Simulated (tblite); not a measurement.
**C2H4F2O (SMILES FCOCF) at GFN1-xTB**

Aim: the energy change on altering one bond length of C2H4F2O at GFN1-xTB, from 2 runs. 

The calculation is run with tblite 0.8.0.

16 further runs of the same task are left out: 16 set aside as unsound or not needed.

**1. Starting point**

C2H4F2O has 9 atoms, charge 0, and is taken as a singlet. SMILES: `FCOCF`. Geometry: relaxed at PBE0-D4/def2-TZVP. This is one conformer, not always the lowest.

Bond lengths: F1–C2 1.375 Å, C2–O3 1.381 Å, O3–C4 1.381 Å, C4–F5 1.375 Å, C2–H6 1.094 Å, C2–H7 1.090 Å, C4–H8 1.094 Å, C4–H9 1.090 Å. Some angles: F1–C2–O3 110.4°, C2–O3–C4 114.8°, O3–C4–F5 110.4°, F1–C2–H6 107.3°, F1–C2–H7 108.3°, O3–C2–H6 111.9°, O3–C2–H7 107.0°, O3–C4–H8 111.9°, O3–C4–H9 107.0°, F5–C4–H8 107.3°.

**2. Energy and forces at GFN1-xTB**

xtb_job.py

```python
"""GFN1-xTB energy and gradient with ASE"""
import json
import numpy as np
from ase import Atoms
from ase.units import Bohr
from tblite.ase import TBLite
from ase.units import kJ, mol as mol_
from ase.units import Debye

mol = Atoms(["F", "C", "O", "C", "F", "H", "H", "H", "H"], positions=Bohr * np.array([
    [2.174130, -2.029377, -2.091927],
    [1.739682, 0.411204, -1.311659],
    [-0.817873, 0.822409, -0.992673],
    [-1.846829, -0.286860, 1.133647],
    [-1.136481, 1.014405, 3.268281],
    [2.791125, 0.691640, 0.446353],
    [2.372929, 1.688470, -2.798117],
    [-1.215283, -2.241971, 1.365894],
    [-3.894159, -0.157414, 0.948076],
]))
start = mol.get_positions()

mol.calc = TBLite(method="GFN1-xTB", accuracy=0.1, spin_polarization=1.0, verbosity=0)
print(f"Energy: {mol.get_potential_energy() / (kJ / mol_):.6f} kJ/mol")
print(f"Dipole: {np.linalg.norm(mol.get_dipole_moment()) / Debye:.4f} D")
print("Charges:", np.round(mol.get_charges(), 4))
print("Forces (eV/angstrom):")
for a, F in zip(mol, mol.get_forces()):
    print(f"{a.symbol:<2} {F[0]:11.6f} {F[1]:11.6f} {F[2]:11.6f}")
json.dump(dict(energy=mol.get_potential_energy(), forces=mol.get_forces().tolist(), dipole=mol.get_dipole_moment().tolist(), charges=mol.get_charges().tolist(),
               symbols=mol.get_chemical_symbols(), start=start.tolist(), final=mol.positions.tolist()), open("results.json", "w"))
```

Launch:

```sh
$ python xtb_job.py
```

The program printed:

```text
Energy: -56131.281429 kJ/mol
Dipole: 0.1544 D
Charges: [-0.2935  0.4138 -0.4339  0.4138 -0.2935  0.0434  0.0532  0.0434  0.0532]
Forces (eV/angstrom):
F    -0.052722    0.243479    0.117669
C    -0.071531    0.027067   -0.147931
O     0.085591   -0.080666    0.096290
C    -0.094612    0.130200   -0.039889
F    -0.038882   -0.152522   -0.227871
H     0.154171   -0.048616    0.130020
H     0.174457   -0.005000   -0.209897
H     0.055602   -0.158968    0.119380
H    -0.212072    0.045027    0.162229
```

Run time: 0.84 s. Hardware: 1 thread of Intel Xeon at 2.50GHz (Skylake/Cascade Lake), shared host.

**3. The distorted shape at the same level**

calc.py

```python
import json
import numpy as np
from tblite.interface import Calculator

symbols = ["F", "C", "O", "C", "F", "H", "H", "H", "H"]
numbers = np.array([9, 6, 8, 6, 9, 1, 1, 1, 1])
positions = np.array([  # bohr
    [3.197806, -2.094100, -1.999139],
    [2.763358, 0.346481, -1.218871],
    [0.205803, 0.757686, -0.899886],
    [-0.823153, -0.351584, 1.226434],
    [-0.112805, 0.949682, 3.361069],
    [3.814801, 0.626917, 0.539141],
    [3.396605, 1.623747, -2.705330],
    [-0.191607, -2.306694, 1.458681],
    [-3.894159, -0.157414, 0.948076],
])

xtb = Calculator("GFN1-xTB", numbers, positions, charge=0, uhf=0)
xtb.set("verbosity", 0)
xtb.set("accuracy", 0.1)
xtb.add("spin-polarization", 1.0)
result = xtb.singlepoint()

print(f"Total energy: {result.get('energy') * 27.211386:.8f} eV")
eps = np.atleast_2d(result.get("orbital-energies")) * 27.211386
occ = np.atleast_2d(result.get("orbital-occupations"))
filled = occ.sum(axis=0) if eps.shape[0] == 1 else occ[0]
homo = np.nonzero(filled > 0.5)[0].max()
print(f"HOMO {eps[0, homo]:.4f} eV")
if homo + 1 < eps.shape[1]:
    print(f"LUMO {eps[0, homo + 1]:.4f} eV, gap {eps[0, homo + 1] - eps[0, homo]:.4f} eV")
mu = result.get("dipole") * 2.541746
print(f"Dipole moment: {np.linalg.norm(mu):.4f} D, components " + " ".join(f"{c:.4f}" for c in mu))
q = result.get("charges")
g = result.get("gradient")
print("atom     charge      dE/dx        dE/dy        dE/dz   (Eh/bohr)")
for i, s in enumerate(symbols):
    print(f"{s:<2}{i + 1:<3} {q[i]:9.4f} {g[i, 0]:12.7f} {g[i, 1]:12.7f} {g[i, 2]:12.7f}")
print(f"gradient norm {np.linalg.norm(g):.6f} Eh/bohr")
out = {k: np.asarray(result.get(k)).tolist() for k in ("energy", "gradient", "charges", "dipole", "orbital-energies", "orbital-occupations")}
out.update(symbols=symbols, positions=(positions * 0.529177210903).tolist())
json.dump(out, open("results.json", "w"))
```

Launch:

```sh
$ python calc.py
```

The program printed:

```text
Total energy: -579.79407242 eV
HOMO -13.1002 eV
LUMO -6.9850 eV, gap 6.1152 eV
Dipole moment: 0.4913 D, components 0.4604 0.0039 0.1714
atom     charge      dE/dx        dE/dy        dE/dz   (Eh/bohr)
F 1     -0.2918    0.0008967   -0.0052300   -0.0022822
C 2      0.4160    0.0005399    0.0012969    0.0021764
O 3     -0.4288    0.0113416    0.0030107   -0.0087246
C 4      0.4159    0.0657596   -0.0144109    0.0047701
F 5     -0.2743    0.0094890    0.0077113    0.0140228
H 6      0.0437   -0.0030881    0.0009442   -0.0025097
H 7      0.0554   -0.0028586    0.0000297    0.0040174
H 8      0.0450    0.0078963    0.0015880   -0.0021559
H 9      0.0188   -0.0899765    0.0050600   -0.0093143
gradient norm 0.116075 Eh/bohr
```

Wall time 0.45 s (1 thread of Intel Xeon at 2.50GHz (Skylake/Cascade Lake), shared host).

**4. What came out**

Level: GFN1-xTB.

| quantity | value |
| --- | --- |
| first shape: total energy | -21.37928 Eh |
| first shape: dipole moment | 0.15 D |
| first shape: largest force on an atom | 0.277 eV/Å |
| distorted shape: total energy | -21.30704 Eh |
| distorted shape: dipole moment | 0.49 D |
| distorted shape: HOMO energy | -13.10 eV |
| distorted shape: LUMO energy | -6.98 eV |
| distorted shape: HOMO–LUMO gap | 6.12 eV |
| distorted shape: largest force on an atom | 4.659 eV/Å |
| energy change with the C4–H9 bond stretched from 1.090 to 1.635 Å | 1.966 eV |

**Reading.** With the C4–H9 bond stretched from 1.090 to 1.635 Å the energy rises by 1.97 eV (45 kcal/mol). The first shape isn't relaxed at this level, so the change isn't measured from a minimum. The largest force (first shape) is 0.28 eV/Å: the shape isn't a stationary point for this species at this level. Mulliken charges (first shape) run from -0.43 on O3 to +0.41 on C4.
